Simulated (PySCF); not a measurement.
PySCF input file for C2H3, SMILES [CH]=C (connectivity only; charge and spin as stated), charge +1, multiplicity 1, B3LYP/def2-TZVPD. Geometry: B3LYP-D3(BJ)/def2-TZVP. The spin state was assumed, not searched. The isomer is the one that the SMILES or the coordinates give; other isomers of the formula were not compared.

```python
import numpy as np
from pyscf import gto, scf, dft, lo
from pyscf.data import radii
from pyscf.prop.polarizability import rks as pol

mol = gto.M(
    atom='''
    C     0.00000000   -0.00000000    0.67205847
    C    -0.00000000    0.00000000   -0.57956815
    H    -0.00000000    0.00000000    1.75331984
    H     0.00000000   -0.93934383   -1.15413088
    H     0.00000000    0.93934382   -1.15413088
    ''',
    basis='def2-TZVPD',
    charge=1,
    spin=0,
    symmetry=True,
    max_memory=1600,
    verbose=4,
)
mf = dft.RKS(mol, xc='b3lyp').density_fit(auxbasis='def2-universal-jkfit')
mf.grids.level = 3
mf.conv_tol = 1e-10
mf.max_cycle = 100
mf.kernel()
mf.analyze()

# [left out here: the lines that compute and print the populations, bond orders and multipoles]
```

Program output:

```
PySCF version 2.14.0

[INPUT] verbose = 4
[INPUT] num. atoms = 5
[INPUT] num. electrons = 14
[INPUT] charge = 1
[INPUT] spin (= nelec alpha-beta = 2S) = 0
[INPUT] symmetry True subgroup None
[INPUT] Mole.unit = angstrom
[INPUT] Symbol           X                Y                Z      unit          X                Y                Z       unit  Magmom
[INPUT]  1 C      0.000000000000   0.000000000000   0.672058470000 AA    0.000000000000   0.000000000000   1.270006447994 Bohr   0.0
[INPUT]  2 C      0.000000000000   0.000000000000  -0.579568150000 AA    0.000000000000   0.000000000000  -1.095225074021 Bohr   0.0
[INPUT]  3 H      0.000000000000   0.000000000000   1.753319840000 AA    0.000000000000   0.000000000000   3.313294306366 Bohr   0.0
[INPUT]  4 H      0.000000000000  -0.939343830000  -1.154130880000 AA    0.000000000000  -1.775102575500  -2.180991275103 Bohr   0.0
[INPUT]  5 H      0.000000000000   0.939343820000  -1.154130880000 AA    0.000000000000   1.775102556603  -2.180991275103 Bohr   0.0

nuclear repulsion = 29.0050848534434
point group symmetry = C2v
symmetry origin: [ 0.00000000e+00 -1.25981741e-09  0.00000000e+00]
symmetry axis x: [1. 0. 0.]
symmetry axis y: [ 0.00000000e+00  1.00000000e+00 -1.32676962e-09]
symmetry axis z: [0.00000000e+00 1.32676962e-09 1.00000000e+00]
num. orbitals of irrep A1 = 46
num. orbitals of irrep A2 = 10
num. orbitals of irrep B1 = 20
num. orbitals of irrep B2 = 25
number of shells = 41
number of NR pGTOs = 137
number of NR cGTOs = 101
basis = def2-TZVPD
ecp = {}


[settings echo left out]
init E= -78.020953472358
HOMO (B1) = -0.338450260579563  LUMO (B2) = -0.175029597746257  gap/eV = 4.44690
cycle= 1 E= -77.5891842879692  delta_E= 0.432  |g|= 0.313  |ddm|= 1.79
HOMO (B1) = -0.639105987974372  LUMO (B2) = -0.464858511946498  gap/eV = 4.74152
cycle= 2 E= -77.5211207824977  delta_E= 0.0681  |g|= 0.609  |ddm|= 0.531
HOMO (B1) = -0.615318047275198  LUMO (B2) = -0.422922061205053  gap/eV = 5.23536
cycle= 3 E= -77.6167578492384  delta_E= -0.0956  |g|= 0.0394  |ddm|= 0.36
HOMO (B1) = -0.614381678201481  LUMO (B2) = -0.418438927400426  gap/eV = 5.33187
cycle= 4 E= -77.6171671226324  delta_E= -0.000409  |g|= 0.0107  |ddm|= 0.0553
HOMO (B1) = -0.612019810564934  LUMO (B2) = -0.41591172345773  gap/eV = 5.33637
cycle= 5 E= -77.6171996634207  delta_E= -3.25e-05  |g|= 0.00307  |ddm|= 0.0144
HOMO (B1) = -0.612773587679989  LUMO (B2) = -0.416452033438242  gap/eV = 5.34218
cycle= 6 E= -77.6172020295349  delta_E= -2.37e-06  |g|= 0.000315  |ddm|= 0.00327
HOMO (B1) = -0.612735089723455  LUMO (B2) = -0.416397331266948  gap/eV = 5.34262
cycle= 7 E= -77.6172020689141  delta_E= -3.94e-08  |g|= 5.52e-05  |ddm|= 0.000509
HOMO (B1) = -0.612740709768816  LUMO (B2) = -0.416394639513465  gap/eV = 5.34285
cycle= 8 E= -77.6172020700444  delta_E= -1.13e-09  |g|= 8.36e-06  |ddm|= 8.96e-05
HOMO (B1) = -0.612740488588544  LUMO (B2) = -0.41639405395086  gap/eV = 5.34286
cycle= 9 E= -77.6172020700655  delta_E= -2.11e-11  |g|= 2.98e-07  |ddm|= 8.14e-06
HOMO (B1) = -0.612740490008119  LUMO (B2) = -0.416394090008497  gap/eV = 5.34286
Extra cycle  E= -77.6172020700656  delta_E= -1.28e-13  |g|= 4.81e-07  |ddm|= 9.06e-07
converged SCF energy = -77.6172020700656
**** SCF Summaries ****
Total Energy =                         -77.617202070065645
Nuclear Repulsion Energy =              29.005084853443421
One-electron Energy =                 -156.093880219687861
Two-electron Energy =                   49.471593296178796
Two-electron Coulomb Energy =           61.048404611540633
DFT Exchange-Correlation Energy =      -11.576811315361837
HOMO-LUMO gap [eV] =                     5.342857684027060
Wave-function symmetry = A1
occupancy for each irrep:     A1   A2   B1   B2
                               5    0    1    1
**** MO energy ****
MO #1 (A1 #1), energy= -10.5755454811757 occ= 2
MO #2 (A1 #2), energy= -10.4932363270888 occ= 2
MO #3 (A1 #3), energy= -1.10216207180352 occ= 2
MO #4 (A1 #4), energy= -0.887074068142908 occ= 2
MO #5 (A1 #5), energy= -0.782405667721598 occ= 2
MO #6 (B2 #1), energy= -0.749670477894727 occ= 2
MO #7 (B1 #1), energy= -0.612740490008119 occ= 2
MO #8 (B2 #2), energy= -0.416394090008497 occ= 0
MO #9 (B1 #2), energy= -0.286308761593593 occ= 0
MO #10 (A1 #6), energy= -0.179567137846068 occ= 0
MO #11 (A1 #7), energy= -0.164905072202156 occ= 0
MO #12 (B2 #3), energy= -0.117099652876891 occ= 0
MO #13 (A1 #8), energy= -0.109817057354095 occ= 0
MO #14 (A1 #9), energy= -0.0878236522885793 occ= 0
MO #15 (B1 #3), energy= -0.0640164616895331 occ= 0
MO #16 (A2 #1), energy= -0.0487408490867461 occ= 0
MO #17 (B2 #4), energy= -0.0294263191052967 occ= 0
MO #18 (A1 #10), energy= -0.0262027247360948 occ= 0
MO #19 (B1 #4), energy= 0.00139849919473134 occ= 0
MO #20 (B2 #5), energy= 0.0153476650320755 occ= 0
MO #21 (A1 #11), energy= 0.0350805993277048 occ= 0
MO #22 (A1 #12), energy= 0.0543774685803181 occ= 0
MO #23 (A1 #13), energy= 0.0711143738579593 occ= 0
MO #24 (B1 #5), energy= 0.0747648577706136 occ= 0
MO #25 (A2 #2), energy= 0.0758471336143563 occ= 0
MO #26 (A1 #14), energy= 0.0918154009113203 occ= 0
MO #27 (B2 #6), energy= 0.104954324944293 occ= 0
MO #28 (A1 #15), energy= 0.135810834551698 occ= 0
MO #29 (B1 #6), energy= 0.172009745361928 occ= 0
MO #30 (B2 #7), energy= 0.175631284405572 occ= 0
MO #31 (A1 #16), energy= 0.197193658628855 occ= 0
MO #32 (A2 #3), energy= 0.211342878368079 occ= 0
MO #33 (B2 #8), energy= 0.216404853446335 occ= 0
MO #34 (B1 #7), energy= 0.226638518603058 occ= 0
MO #35 (A1 #17), energy= 0.23853635800171 occ= 0
MO #36 (B2 #9), energy= 0.27604855532405 occ= 0
MO #37 (A1 #18), energy= 0.312260767285675 occ= 0
MO #38 (B1 #8), energy= 0.350085805359838 occ= 0
MO #39 (A1 #19), energy= 0.356667351987863 occ= 0
MO #40 (A1 #20), energy= 0.390404848411009 occ= 0
MO #41 (B2 #10), energy= 0.4127758953486 occ= 0
MO #42 (B2 #11), energy= 0.454032076481864 occ= 0
MO #43 (A1 #21), energy= 0.467646275346259 occ= 0
MO #44 (A1 #22), energy= 0.48410853873318 occ= 0
MO #45 (A2 #4), energy= 0.499017062294834 occ= 0
MO #46 (A1 #23), energy= 0.55644155833448 occ= 0
MO #47 (B1 #9), energy= 0.592215945194504 occ= 0
MO #48 (A1 #24), energy= 0.592622099404114 occ= 0
MO #49 (A2 #5), energy= 0.696592387257806 occ= 0
MO #50 (B2 #12), energy= 0.775140183288508 occ= 0
MO #51 (B2 #13), energy= 0.794042629236329 occ= 0
MO #52 (A1 #25), energy= 0.838607386564295 occ= 0
MO #53 (B1 #10), energy= 0.861781363510066 occ= 0
MO #54 (A1 #26), energy= 0.93349046756903 occ= 0
MO #55 (B1 #11), energy= 1.15544001499257 occ= 0
MO #56 (A1 #27), energy= 1.22114127263189 occ= 0
MO #57 (B2 #14), energy= 1.33431947939644 occ= 0
MO #58 (A1 #28), energy= 1.44854549164959 occ= 0
MO #59 (B1 #12), energy= 1.47080274145866 occ= 0
MO #60 (A1 #29), energy= 1.50644405662253 occ= 0
MO #61 (B2 #15), energy= 1.51104209979993 occ= 0
MO #62 (B1 #13), energy= 1.60296267896641 occ= 0
MO #63 (B2 #16), energy= 1.60592239536057 occ= 0
MO #64 (A2 #6), energy= 1.64927877573508 occ= 0
MO #65 (A1 #30), energy= 1.65357423486739 occ= 0
MO #66 (A1 #31), energy= 1.71586026295187 occ= 0
MO #67 (B1 #14), energy= 1.85795819947279 occ= 0
MO #68 (A1 #32), energy= 1.99828850478782 occ= 0
MO #69 (B2 #17), energy= 2.04924958723883 occ= 0
MO #70 (A1 #33), energy= 2.1134714822963 occ= 0
MO #71 (B2 #18), energy= 2.25201059893604 occ= 0
MO #72 (B1 #15), energy= 2.30040047353772 occ= 0
MO #73 (B2 #19), energy= 2.33559035454566 occ= 0
MO #74 (A1 #34), energy= 2.37318522654272 occ= 0
MO #75 (B1 #16), energy= 2.41211021081516 occ= 0
MO #76 (A2 #7), energy= 2.43922841488643 occ= 0
MO #77 (B2 #20), energy= 2.44300334102864 occ= 0
MO #78 (A1 #35), energy= 2.46339079824116 occ= 0
MO #79 (B2 #21), energy= 2.66091984602409 occ= 0
MO #80 (A1 #36), energy= 2.68393835470849 occ= 0
MO #81 (A1 #37), energy= 2.70851249761145 occ= 0
MO #82 (B1 #17), energy= 2.74876858219122 occ= 0
MO #83 (A2 #8), energy= 2.79149991876087 occ= 0
MO #84 (A2 #9), energy= 2.83776645491268 occ= 0
MO #85 (A1 #38), energy= 2.8846352989004 occ= 0
MO #86 (B1 #18), energy= 2.93286695255043 occ= 0
MO #87 (B2 #22), energy= 2.96190234292121 occ= 0
MO #88 (A1 #39), energy= 2.96321190692762 occ= 0
MO #89 (A2 #10), energy= 3.3328022978348 occ= 0
MO #90 (B1 #19), energy= 3.36210058373751 occ= 0
MO #91 (A1 #40), energy= 3.44106503539482 occ= 0
MO #92 (B2 #23), energy= 3.46717411722009 occ= 0
MO #93 (A1 #41), energy= 3.62961471830168 occ= 0
MO #94 (B2 #24), energy= 3.87633014052304 occ= 0
MO #95 (B1 #20), energy= 4.27632992469113 occ= 0
MO #96 (A1 #42), energy= 4.29900028711262 occ= 0
MO #97 (B2 #25), energy= 4.34580923392314 occ= 0
MO #98 (A1 #43), energy= 4.45579841093242 occ= 0
MO #99 (A1 #44), energy= 4.87799480001263 occ= 0
MO #100 (A1 #45), energy= 21.9102215775468 occ= 0
MO #101 (A1 #46), energy= 22.3993995988759 occ= 0
 ** Mulliken pop on meta-lowdin orthogonal AOs  **
 ** Mulliken pop  **
pop of  0 C 1s            1.99989
pop of  0 C 2s            1.08987
pop of  0 C 3s            0.00758
pop of  0 C 4s            0.00122
pop of  0 C 5s            0.00056
pop of  0 C 6s            0.00017
pop of  0 C 2px           1.11142
pop of  0 C 2py           0.24142
pop of  0 C 2pz           1.19804
pop of  0 C 3px           0.00136
pop of  0 C 3py           0.00474
pop of  0 C 3pz           0.00749
pop of  0 C 4px           0.00001
pop of  0 C 4py           0.00003
pop of  0 C 4pz           0.00189
pop of  0 C 3dxy          0.00000
pop of  0 C 3dyz          0.00005
pop of  0 C 3dz^2         0.00454
pop of  0 C 3dxz          0.00089
pop of  0 C 3dx2-y2       0.00005
pop of  0 C 4dxy          0.00000
pop of  0 C 4dyz          0.00058
pop of  0 C 4dz^2         0.00036
pop of  0 C 4dxz          0.00029
pop of  0 C 4dx2-y2       0.00002
pop of  0 C 5dxy          0.00000
pop of  0 C 5dyz          0.00032
pop of  0 C 5dz^2         0.00105
pop of  0 C 5dxz          0.00009
pop of  0 C 5dx2-y2       0.00001
pop of  0 C 4f-3          0.00000
pop of  0 C 4f-2          0.00000
pop of  0 C 4f-1          0.00004
pop of  0 C 4f+0          0.00421
pop of  0 C 4f+1          0.00063
pop of  0 C 4f+2          0.00004
pop of  0 C 4f+3          0.00001
pop of  1 C 1s            1.99988
pop of  1 C 2s            1.00541
pop of  1 C 3s            0.00585
pop of  1 C 4s            0.00179
pop of  1 C 5s            0.00048
pop of  1 C 6s            0.00013
pop of  1 C 2px           0.88155
pop of  1 C 2py           1.13768
pop of  1 C 2pz           1.08533
pop of  1 C 3px           0.00076
pop of  1 C 3py           0.00503
pop of  1 C 3pz           0.00805
pop of  1 C 4px           0.00000
pop of  1 C 4py           0.00098
pop of  1 C 4pz           0.00228
pop of  1 C 3dxy          0.00000
pop of  1 C 3dyz          0.00036
pop of  1 C 3dz^2         0.00453
pop of  1 C 3dxz          0.00126
pop of  1 C 3dx2-y2       0.00277
pop of  1 C 4dxy          0.00000
pop of  1 C 4dyz          0.00009
pop of  1 C 4dz^2         0.00033
pop of  1 C 4dxz          0.00031
pop of  1 C 4dx2-y2       0.00010
pop of  1 C 5dxy          0.00000
pop of  1 C 5dyz          0.00007
pop of  1 C 5dz^2         0.00065
pop of  1 C 5dxz          0.00012
pop of  1 C 5dx2-y2       0.00031
pop of  1 C 4f-3          0.00069
pop of  1 C 4f-2          0.00000
pop of  1 C 4f-1          0.00053
pop of  1 C 4f+0          0.00126
pop of  1 C 4f+1          0.00024
pop of  1 C 4f+2          0.00100
pop of  1 C 4f+3          0.00015
pop of  2 H 1s            0.71003
pop of  2 H 2s            0.01094
pop of  2 H 3s            0.00610
pop of  2 H 2px           0.00001
pop of  2 H 2py           0.00019
pop of  2 H 2pz           0.00150
pop of  2 H 3px           0.00038
pop of  2 H 3py           0.00067
pop of  2 H 3pz           0.00130
pop of  3 H 1s            0.70233
pop of  3 H 2s            0.00830
pop of  3 H 3s            0.00430
pop of  3 H 2px           0.00000
pop of  3 H 2py           0.00098
pop of  3 H 2pz           0.00153
pop of  3 H 3px           0.00026
pop of  3 H 3py           0.00088
pop of  3 H 3pz           0.00145
pop of  4 H 1s            0.70233
pop of  4 H 2s            0.00830
pop of  4 H 3s            0.00430
pop of  4 H 2px           0.00000
pop of  4 H 2py           0.00098
pop of  4 H 2pz           0.00153
pop of  4 H 3px           0.00026
pop of  4 H 3py           0.00088
pop of  4 H 3pz           0.00145
 [note: PySCF takes these on meta-Lowdin orbitals]
 ** Mulliken atomic charges  **
charge of    0C =      0.32115
charge of    1C =     -0.15000
charge of    2H =      0.26889
charge of    3H =      0.27998
charge of    4H =      0.27998

WARN: System has nonzero charge 1; the dipole moment is origin-dependent.
Location of origin: [0. 0. 0.]

Dipole moment(X, Y, Z, Debye):  0.00000, -0.00000,  0.55068
Mulliken charges [ 0.2826 -0.4346  0.4226  0.3647  0.3647] spin [0. 0. 0. 0. 0.]
lowdin charges [0.4177 0.1309 0.1298 0.1608 0.1608] spin [0. 0. 0. 0. 0.]
meta_lowdin charges [ 0.3212 -0.15    0.2689  0.28    0.28  ] spin [0. 0. 0. 0. 0.]
IAO charges [ 0.2872 -0.2242  0.3062  0.3154  0.3154] spin [0. 0. 0. 0. 0.]
bond order C1-C2: Mayer 2.323, Wiberg (Lowdin) 2.465
bond order C1-H3: Mayer 0.789, Wiberg (Lowdin) 0.918
bond order C2-H3: Mayer -0.041, Wiberg (Lowdin) 0.230
bond order C1-H4: Mayer 0.132, Wiberg (Lowdin) 0.306
bond order C2-H4: Mayer 0.753, Wiberg (Lowdin) 0.792
bond order C1-H5: Mayer 0.132, Wiberg (Lowdin) 0.306
bond order C2-H5: Mayer 0.753, Wiberg (Lowdin) 0.792
bond order H4-H5: Mayer 0.010, Wiberg (Lowdin) 0.101
dipole / D [ 0.     -0.      0.5507] traceless quadrupole (Buckingham) / D A [[-7.037   0.      0.    ]
 [ 0.     -0.7221  0.    ]
 [ 0.      0.      7.7591]]
ESP charges [ 0.3796 -0.4874  0.2948  0.4065  0.4065]
Isotropic polarizability 18.2973434798
Polarizability anisotropy 11.2640523366
```

The calculation finished and met its thresholds.

Cost: around 6 core-seconds (rough).
